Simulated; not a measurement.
Input (PBE0/def2-TZVP):

Input:
```yaml
crystal:
  periodic: [false, false, false]
  atoms:
    - {symbol: S, position_ang: [-0.01709357, 0.00412436, 0.36533252]}
    - {symbol: O, position_ang: [0.02559840, 1.23445278, -0.37891730]}
    - {symbol: O, position_ang: [0.00858873, -1.24270151, -0.35174774]}
basis:
  gaussian:
    orbitals: def2-TZVP
hamiltonian:
  xc: {name: PBE0}
relax: {f_tol: 0.003, max_steps: 100}
```

End of the output:

```
the calculation of the forces begins
reference -14923.02486274 eV, -548.4110485161 hartree; 16, 16 occupied and 83, 83 virtual orbitals, 573 factors
relax step   3: F+E_penalty+E_count = -14923.02484694 eV  Δ(F+E_penalty+E_count) = -9.946e-4 eV  max|allowed force component| = 7.006e-3 eV/Å  Δτ_max = 0.0034 Å  (31 SCF iters, accepted)
these checks for a lower state are left out or cut short: starts, cluster_reference, orbital_swaps, neighbouring_geometries, increment
integrals: 0.02 GiB planned
573 factors; their error is unknown
mean field: 0.25 GiB planned
mean field -14923.02485026 eV, -548.4110480573 hartree, gradient 4.1e-5 eV, S^2 0.000000; 0 other end points of the search recorded, 0 dependent functions left out
the calculation of the forces begins
reference -14923.02486606 eV, -548.4110486381 hartree; 16, 16 occupied and 83, 83 virtual orbitals, 573 factors
relax step   4: F+E_penalty+E_count = -14923.02485026 eV  Δ(F+E_penalty+E_count) = -3.319e-6 eV  max|allowed force component| = 3.801e-3 eV/Å  Δτ_max = 0.0002 Å  (19 SCF iters, accepted)
these checks for a lower state are left out or cut short: starts, cluster_reference, orbital_swaps, neighbouring_geometries, increment
integrals: 0.02 GiB planned
573 factors; their error is unknown
mean field: 0.25 GiB planned
mean field -14923.02485069 eV, -548.4110480735 hartree, gradient 1.8e-5 eV, S^2 0.000000; 0 other end points of the search recorded, 0 dependent functions left out
the calculation of the forces begins
reference -14923.02486650 eV, -548.4110486543 hartree; 16, 16 occupied and 83, 83 virtual orbitals, 573 factors
relax step   5: F+E_penalty+E_count = -14923.02485069 eV  Δ(F+E_penalty+E_count) = -4.394e-7 eV  max|allowed force component| = 1.044e-5 eV/Å  Δτ_max = 0.0001 Å  (20 SCF iters, accepted)
integrals: 0.02 GiB planned
573 factors; their error is unknown
mean field: 0.25 GiB planned
mean field -14923.02485069 eV, -548.4110480735 hartree, gradient 1.8e-5 eV, S^2 0.000000; 1 other end points of the search recorded, 0 dependent functions left out
the calculation of the forces begins
reference -14923.02486650 eV, -548.4110486543 hartree; 16, 16 occupied and 83, 83 virtual orbitals, 573 factors
Total energy: -14923.02486650 eV, -548.4110486543 hartree
Atom 0 at    -0.016970     0.004094     0.362684 Å, force     0.000000    -0.000000    -0.000010 eV/Å
Atom 1 at     0.025494     1.228343    -0.377526 Å, force    -0.000000    -0.000002     0.000005 eV/Å
Atom 2 at     0.008569    -1.236562    -0.350491 Å, force    -0.000000     0.000002     0.000005 eV/Å
Dipole moment:    -0.016456     0.003971     0.351716 e Å
```
